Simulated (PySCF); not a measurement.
Atom-mapped SMILES (the numbers label the heavy atoms): `[CH2:1]=[C:2]=[C:3]=[O:4]`; H(Xn) means a hydrogen on atom n.

Geometry: PBE0-D3(BJ)/def2-SVP; GIAO shifts from PySCF 2.14, gas phase, non-relativistic, averaged over equivalent atoms.

At PBE0/pcSseg-1 (78 basis functions, 3.3 s wall time on 1 thread of an x86-64 server CPU, shared host):
| atoms | δ (ppm) |
| --- | --- |
| C3 | 267.0 |
| C2 | 220.7 |
| C1 | 179.8 |
| O4 | 738.8 |
| H(C1) | 8.93 |

Shifts are taken against calculated references (same method and geometry level): TMS for ¹³C (σ = 184.41 ppm), ¹H (σ = 31.27 ppm); ¹⁷O (σ = 334.56 ppm) against H2O.

What do these become at wB97X-D/pcSseg-2?

Results:


```tsv
atoms	δ at wB97X-D/pcSseg-2	change
C3	283.8	+16.8
C2	226.4	+5.7
C1	182.6	+2.8
O4	740.5	+1.7
H(C1)	8.72	-0.21
```

References, each an isolated molecule treated in the same way: ¹³C (184.42 ppm), ¹H (31.36 ppm) vs TMS; ¹⁷O (326.83 ppm) against H2O.

The largest change is at C3 (central carbon of a ketene). Cost: 172 basis functions, 10 s wall time on 1 thread of an x86-64 server CPU, shared host. The order of the carbon signals is the same at both levels.

Unscaled 17O shifts of doubly bonded oxygen tend to come out too high, by tens of ppm or more. Experimental scales use liquid or dissolved standards, which lie at an offset from isolated H2O (liquid H2O: subtract about 36 ppm).
